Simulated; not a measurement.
## Abstraction of Cl: MgCl2 + C3H7 → MgCl + C3H7Cl

Gas-phase species: MgCl2 `[Cl][Mg][Cl]`, singlet; C3H7 (methylethyl) `C[CH]C`, doublet; MgCl, doublet; C3H7Cl (2-chloropropane) `CC(C)Cl`, singlet. A radical takes Cl: the energy is the difference in strength between the Mg–Cl bond broken and the C–Cl bond made.

Shapes, held fixed at every level: PBE0-D4/def2-TZVP. Programs: an electronic-structure code. The zero-point and thermal change to 298 K, harmonic and unscaled (PBE0-D4/def2-TZVP), is +9.1 kJ/mol.

(1) Estimate ΔH(298 K) of this reaction.

Results:

(1) The highest level, CCSD(T)/def2-TZVPP, gives ΔH(298 K) = +98.8 kJ/mol; the levels span +65.8 to +148.9. The column of differences is taken from that level and isn't an error. No measured value is set beside it here. Open shells run unrestricted. Outer-core shells of Mg are correlated, in sets that cover them unevenly. Sets without diffuse functions underbind ionic bonds of s-block metals.

```tsv
level	kind	ΔH(298 K) (kJ/mol)	less CCSD(T)/def2-TZVPP
MP2/def2-SVP	perturbation theory	+101.2	+2.4
HF/def2-SVP	Hartree–Fock	+148.9	+50.1
HF/def2-TZVPP	Hartree–Fock	+136.8	+38.0
SPW92/def2-TZVPP	LDA	+65.8	-33.0
PBE-D4/def2-TZVPP	GGA	+92.8	-6.0
B3LYP-D4/def2-TZVPP	global hybrid	+109.8	+11.0
CCSD/def2-TZVPP	coupled cluster or CI	+106.9	+8.1
CCSD(T)/def2-TZVPP	coupled cluster or CI	+98.8	0.0
```

Cost: 24 timed runs behind this (inputs of 2 to 11 atoms) took 0.3 s to 6.8 min of wall time each (median 2.5 s), on 2 threads of Arm Neoverse V1 (where recorded). Among them: PBE-D4/def2-TZVPP single point (4 runs), 0.55 to 3.8 s each; CCSD(T)/def2-TZVPP single point (4 runs), 1.7 s to 6.8 min each. This isn't a like-for-like benchmark. Some hosts were shared, and the program was a development build.
